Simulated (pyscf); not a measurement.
`[Cl][GaH2]` + `[OH][SiH3]` → `[SiH3][O][GaH][Cl]` + `[H][H]`, a four-centre exchange (singlet surface; Ga–H, H–O broken, Ga–O, H–H formed). PySCF, gas phase, ωB97X-D3(BJ)/def2-SVP geometries. Energies in kJ/mol from the separated reactants.

Small-basis levels: PySCF, no dispersion term, spherical d functions. AM1 to PM7: differences of heats of formation from MOPAC. GFN2-xTB: tblite. Cost: rough CPU time at the saddle relative to B3LYP/6-31G*+LANL2DZ, from one job on a shared machine.

```tsv
level	barrier	reaction energy	cost
HF/STO-3G	98.9	-88.4	0.09
HF/3-21G	-3.3	-154.4	0.1
BP86/6-31G*+LANL2DZ	16.8	-91.5	1
B3LYP/STO-3G	-12.7	-179.3	1
B3LYP/3-21G	-62.8	-171.6	1
B3LYP/LANL2DZ	8.1	-108.7	0.7
PBE/def2-SVP	11.4	-57.2	3
B3LYP/def2-SVP	35.2	-58.1	2
GFN2-xTB	-7.6	-61.7	–
AM1	63.4	+29.8	–
PM3	-23.4	-158.7	–
PM7	-26.6	-232.2	–
ωB97M-D3(BJ)/def2-TZVP	45.3	-55.9	–
```

Against the last row the barrier runs from -108.1 (B3LYP/3-21G) to +53.6 kJ/mol (HF/STO-3G). At HF/3-21G, B3LYP/STO-3G, B3LYP/3-21G, GFN2-xTB, PM3, PM7 this geometry lies under one side, so the entry may be no barrier of that level: it is a single point on another level's saddle. ωB97M-D3(BJ)/def2-TZVP has limits of its own. On the reactant side the descent ends in an adduct with a Ga–O contact, 77.1 kJ/mol under the separated species and 109.6 kJ/mol under the saddle at ωB97X-D3(BJ)/def2-TZVP. What is counted as formed (Ga–O) is already present as a longer contact in the reactant adduct; forming that adduct is a step of its own. At the saddle there is also a short Ga–H contact that neither side keeps. At ωB97X-D3(BJ) the barrier from the zero used here is 32.5 kJ/mol. One saddle was located; it need not be the lowest between these sides. In the def2 sets elements up to Kr have no core potential.
